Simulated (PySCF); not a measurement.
Gas-phase reaction: CH3COOH + H2O + 2 C2H6 ⇌ 3 C2H5OH

Computed with PySCF and rigid-rotor harmonic-oscillator thermochemistry at 1 bar. 'Table' is the NASA 1993 thermochemical table (part measured, part estimated). S°(298 K) at PBE0/def2-TZVP differs from the NASA 1993 table for C2H5OH (-11 J/mol/K); whether the harmonic model or the table's entry is off was not settled. † marks an energy on the PBE0/def2-TZVP geometry and frequencies; other levels use their own. MP2 and CCSD(T) freeze the core. All species are closed-shell singlets. No R ln 2 is added for the mirror-image form of C2H5OH. MP2 isn't extrapolated to the basis-set limit; its ΔH°(298 K) is 155.2 kJ in def2-SVP and 142.9 kJ in def2-TZVPP. CCSD(T) isn't extrapolated to the basis-set limit; its ΔH°(298 K) is 147.6 kJ in def2-SVP and 137.1 kJ in def2-TZVPP. The harmonic model lacks anharmonicity and excited electronic states, which grow with temperature; levels with a mode under 35 cm⁻¹ are left out. Internal rotation in CH3COOH, C2H6, C2H5OH is treated as a harmonic vibration of one conformer, which makes the entropy rough.

```csv
level,"ΔH°(298 K), kJ",minus table,"ΔG°(1400 K), kJ"
table,136.9,-,260.7
BLYP/def2-TZVP†,163.1,26.2,332.7
CCSD(T)/def2-SVP†,147.6,10.7,317.1
MP2/def2-SVP†,155.2,18.3,324.8
PBE/def2-TZVP†,144.5,7.6,314.1
PBE0/def2-TZVP,133.9,-3.0,303.5
ωB97M-V/def2-TZVP†,136.1,-0.8,305.6
```
